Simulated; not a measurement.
A run for the program: R-BLYP/def2-TZVPPD on Si2H6 (SMILES [SiH3][SiH3]). Files ending in .json are basis or fitting sets from the Basis Set Exchange.

Input:
```yaml
crystal:
  periodic: [false, false, false]
  atoms:
    - {symbol: Si, position_ang: [-0.42224677, -0.17064279, 5.23981039]}
    - {symbol: Si, position_ang: [-0.39306729, -0.16977596, 2.89615928]}
    - {symbol: H, position_ang: [-1.76996695, -0.55755153, 5.71966105]}
    - {symbol: H, position_ang: [-0.09492958, 1.18239471, 5.74750020]}
    - {symbol: H, position_ang: [0.57411721, -1.13894779, 5.75482025]}
    - {symbol: H, position_ang: [-0.68295668, -1.51223894, 2.34339411]}
    - {symbol: H, position_ang: [0.97424272, 0.22039609, 2.43984237]}
    - {symbol: H, position_ang: [-1.34854097, 0.81253999, 2.33586499]}
basis:
  gaussian:
    orbitals: def2-TZVPPD.json
hamiltonian:
  xc: {name: BLYP}
scf: {lower_state_search: off}
```

The log:

```
WARN dft: RAYON_NUM_THREADS=1 ignored (pool sized by the plan → 1); use --threads N
Functional definition: BLYP
these checks for a lower state are left out or cut short: stability, starts, cluster_reference, orbital_swaps, neighbouring_geometries, increment
integrals: 0.10 GiB planned
964 factors; their error is unknown
mean field: 0.76 GiB planned
mean field evaluation 1: about -15850.9665 eV, gradient 2.0e1 eV
mean field evaluation 2: about -15852.1067 eV, gradient 1.1e1 eV
mean field evaluation 4: about -15852.5933 eV, gradient 5.6e-1 eV
mean field evaluation 8: about -15852.5625 eV, gradient 3.9e-1 eV
mean field evaluation 16: about -15852.5627 eV, gradient 7.6e-6 eV
mean field -15852.56269878 eV, -582.5709339272 hartree, gradient 1.4e-6 eV, S^2 0.000000; 0 other end points of the search recorded, 0 dependent functions left out
reference -15852.56306826 eV, -582.5709475054 hartree; 17, 17 occupied and 181, 181 virtual orbitals, 964 factors
Total energy: -15852.56306826 eV, -582.5709475054 hartree
Checks for a lower state left out: stability, starts, cluster_reference, orbital_swaps, neighbouring_geometries, increment
```

The run converged.

Cost: about 2.0 core-seconds (a rough figure).
